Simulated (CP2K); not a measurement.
**LiO (lithium oxide): UPBE/TZV2P-MOLOPT-PBE-GTH (core potential)**

What is the vertical doublet–quartet gap of LiO (lithium oxide) at UPBE/TZV2P-MOLOPT-PBE-GTH (core potential)? 

The results are computed with CP2K 2026.2.

1 further run of the same task is left out (set aside as unsound or not needed).

## 1. Starting point

The species is LiO (2 atoms), meant as a doublet with charge 0. SMILES: `[Li][O]`. The shape is that of a PBE0-D4/def2-TZVP optimisation.

Bond lengths: Li1–O2 1.681 Å.

## 2. A single-point energy at UPBE/TZV2P-MOLOPT-PBE-GTH (core potential)

gas.inp

```
&GLOBAL
   PROJECT gas
   RUN_TYPE ENERGY
   PRINT_LEVEL MEDIUM
&END

&FORCE_EVAL
   METHOD QS
   &DFT
      BASIS_SET_FILE_NAME BASIS_MOLOPT_UZH
      POTENTIAL_FILE_NAME POTENTIAL_UZH
      MULTIPLICITY 2
      SPIN_POLARIZED T
      ! Quickstep
      &QS
         METHOD GPW
         EPS_DEFAULT 1.0E-10
      &END
      ! plane-wave cutoff in Ry
      &MGRID
         CUTOFF 400
         REL_CUTOFF 50
         NGRIDS 4
      &END
      &POISSON
         PERIODIC NONE
         POISSON_SOLVER MULTIPOLE
      &END
      ! SCF settings
      &SCF
         SCF_GUESS ATOMIC
         EPS_SCF 1.0E-06
         MAX_SCF 30
         &OT
            MINIMIZER DIIS
            PRECONDITIONER FULL_ALL
         &END
         &OUTER_SCF
            EPS_SCF 1.0E-06
            MAX_SCF 8
         &END
      &END
      ! exchange and correlation
      &XC
         &XC_FUNCTIONAL PBE
         &END
      &END
      &PRINT
         &MOMENTS
            PERIODIC F
            REFERENCE COM
            MAX_MOMENT 1
         &END
         &MO_CUBES
            NLUMO 1
            NHOMO -1
            WRITE_CUBE F
         &END
         &HIRSHFELD OFF
         &END
      &END
   &END
   &SUBSYS
      &CELL
         ABC 9.4 9.4 11.1
         PERIODIC NONE
      &END
      &COORD
         UNIT bohr
         Li     0.0000000     0.0000000    -0.1085459
         O      0.0000000     0.0000000     3.0674790
      &END
      &TOPOLOGY
         &CENTER_COORDINATES
         &END
      &END
      &KIND Li
         BASIS_SET TZV2P-MOLOPT-PBE-GTH-q3
         POTENTIAL GTH-PBE-q3
      &END
      &KIND O
         BASIS_SET TZV2P-MOLOPT-PBE-GTH-q6
         POTENTIAL GTH-PBE-q6
      &END
   &END
&END
```

Run with:

```
$ OMP_NUM_THREADS=1 cp2k.psmp -i gas.inp > gas.out 2>&1
```

Log:

```text
CP2K| version string:                                       CP2K version 2026.2
[...]
 GLOBAL| Method name                                                        CP2K
[...]
 GLOBAL| Run type                                                         ENERGY
[...]
 DFT| Spin unrestricted (spin-polarized) Kohn-Sham calculation               UKS
 DFT| Multiplicity                                                             2
[...]
 DFT| Charge                                                                   0
[...]
 FUNCTIONAL| PBE:
 QS| Method:                                                                 GPW
[...]
 QS| Density cutoff [a.u.]:                                                200.0
[...]
 QS| Relative density cutoff [a.u.]:                                        25.0
[...]
                             - Atoms:                                          2
[...]
                             - Spherical basis functions:                     44
[...]
 Number of electrons:                                                          5
[...]
     1 OT DIIS     0.15E+00    2.0     0.14484169       -22.0294586020 -2.20E+01
[...]
    26 OT DIIS     0.15E+00    2.1     0.00000031       -23.4064524658 -1.91E-10
  *** SCF run converged in    26 steps ***
[...]
  Overlap energy of the core charge distribution:               0.00000000006901
  Self energy of the core charge distribution:                -47.89281914663098
  Core Hamiltonian energy:                                     12.05647199965285
  Hartree energy:                                              17.73766919865293
  Exchange-correlation energy:                                 -5.30777451755623
  Total energy:                                               -23.40645246581242
[...]
                     Mulliken Population Analysis
 #  Atom  Element  Kind  Atomic population (alpha,beta) Net charge  Spin moment
       1     Li       1         1.094547     1.080920     0.824533     0.013628
       2     O        2         3.905453     2.919080    -0.824533     0.986372
 # Total charge and spin        5.000000     4.000000    -0.000000     1.000000
[...]
  Dipole moment [Debye]
    X=  0.2915981E-07 Y= -0.5317253E-05 Z= -0.6254388E+01  Total=      6.2543882
[...]
 HOMO - LUMO gap [eV] :    1.075330
 ENERGY| Total FORCE_EVAL ( QS ) energy [hartree]            -23.406452465812418
[...]
```

Run time: 2.1 min. Hardware: 1 thread of Arm Neoverse V1, shared host; peak memory 1 GiB.

## 3. The quartet

molecule.xyz

```xyz
2

Li     0.000000     0.000000    -0.057440
O      0.000000     0.000000     1.623240
```

job.inp

```
&GLOBAL
  PROJECT_NAME job
  RUN_TYPE ENERGY
  PRINT_LEVEL MEDIUM
&END GLOBAL

&FORCE_EVAL
  METHOD QS
  &DFT
    BASIS_SET_FILE_NAME BASIS_MOLOPT_UZH
    POTENTIAL_FILE_NAME POTENTIAL_UZH
    MULTIPLICITY 4
    UKS T
    &QS
      METHOD GPW
      EPS_DEFAULT 1.0E-10
    &END QS
    &MGRID
      CUTOFF 400
      REL_CUTOFF 50
      NGRIDS 4
    &END MGRID
    &POISSON
      PERIODIC NONE
      POISSON_SOLVER MULTIPOLE
    &END POISSON
    &SCF
      SCF_GUESS ATOMIC
      EPS_SCF 1.0E-06
      MAX_SCF 50
      &OT
        MINIMIZER DIIS
        PRECONDITIONER FULL_ALL
      &END OT
      &OUTER_SCF
        EPS_SCF 1.0E-06
        MAX_SCF 8
      &END OUTER_SCF
    &END SCF
    &XC
      &XC_FUNCTIONAL PBE
      &END XC_FUNCTIONAL
    &END XC
    &PRINT
      &MOMENTS
        PERIODIC F
        REFERENCE COM
        MAX_MOMENT 1
      &END MOMENTS
      &MO_CUBES
        NLUMO 3
        NHOMO -1
        WRITE_CUBE F
      &END MO_CUBES
      &HIRSHFELD OFF
      &END HIRSHFELD
    &END PRINT
  &END DFT
  &SUBSYS
    &CELL
      ABC 9.4 9.4 11.1
      PERIODIC NONE
    &END CELL
    &TOPOLOGY
      COORD_FILE_NAME molecule.xyz
      COORD_FILE_FORMAT XYZ
      &CENTER_COORDINATES
      &END CENTER_COORDINATES
    &END TOPOLOGY
    &KIND Li
      BASIS_SET TZV2P-MOLOPT-PBE-GTH-q3
      POTENTIAL GTH-PBE-q3
    &END KIND
    &KIND O
      BASIS_SET TZV2P-MOLOPT-PBE-GTH-q6
      POTENTIAL GTH-PBE-q6
    &END KIND
  &END SUBSYS
&END FORCE_EVAL
```

Run with:

```
$ OMP_NUM_THREADS=1 cp2k.psmp -i job.inp > job.out 2>&1
```

Log:

```text
CP2K| version string:                                       CP2K version 2026.2
[...]
 GLOBAL| Method name                                                        CP2K
[...]
 GLOBAL| Run type                                                         ENERGY
[...]
 DFT| Spin unrestricted (spin-polarized) Kohn-Sham calculation               UKS
 DFT| Multiplicity                                                             4
[...]
 DFT| Charge                                                                   0
[...]
 FUNCTIONAL| PBE:
 QS| Method:                                                                 GPW
[...]
 QS| Density cutoff [a.u.]:                                                200.0
[...]
 QS| Relative density cutoff [a.u.]:                                        25.0
[...]
                             - Atoms:                                          2
[...]
                             - Spherical basis functions:                     44
[...]
 Number of electrons:                                                          6
[...]
     1 OT DIIS     0.15E+00    2.0     0.10749699       -22.5125250574 -2.25E+01
[...]
    50 OT DIIS     0.15E+00    2.1     0.00000099       -23.2592422672 -4.06E-10
  *** SCF run converged in    50 steps ***
[...]
  Overlap energy of the core charge distribution:               0.00000000006901
  Self energy of the core charge distribution:                -47.89281914663098
  Core Hamiltonian energy:                                     11.91117735444015
  Hartree energy:                                              17.90031861721867
  Exchange-correlation energy:                                 -5.17791909230300
  Total energy:                                               -23.25924226720614
[...]
                     Mulliken Population Analysis
 #  Atom  Element  Kind  Atomic population (alpha,beta) Net charge  Spin moment
       1     Li       1         1.995349     0.957795     0.046857     1.037554
       2     O        2         4.004651     2.042205    -0.046857     1.962446
 # Total charge and spin        6.000000     3.000000     0.000000     3.000000
[...]
  Dipole moment [Debye]
    X= -0.1806661E-03 Y=  0.2082363E-03 Z=  0.2787863E+01  Total=      2.7878628
[...]
 WARNING : did not converge in ot_eigensolver
 number of iterations          299  exceeded maximum
 current gradient / target gradient   3.1102415887066057E-004  /    1.0000000000000001E-005
[...]
 HOMO - LUMO gap [eV] :    1.881561
 ENERGY| Total FORCE_EVAL ( QS ) energy [hartree]            -23.259242267206140
[...]
```

Run time: 1.9 min. Hardware: 1 thread of Arm Neoverse V1, shared host; peak memory 1 GiB.

## 4. What came out

Level: UPBE/TZV2P-MOLOPT-PBE-GTH (core potential).

| quantity | value |
| --- | --- |
| doublet: total energy | -23.40645 Eh |
| doublet: dipole moment | 6.25 D |
| doublet: HOMO energy (highest over α and β) | -4.28 eV |
| doublet: LUMO energy (lowest over α and β) | -3.20 eV |
| doublet: ⟨S²⟩ | 0.754 |
| quartet: total energy | -23.25924 Eh |
| quartet: dipole moment | 2.79 D |
| quartet: HOMO energy (highest over α and β) | -2.63 eV |
| quartet: ⟨S²⟩ | 3.753 |
| vertical energy of the quartet above the doublet | 4.006 eV |

At this shape the quartet lies 4.01 eV (387 kJ/mol) above the doublet.
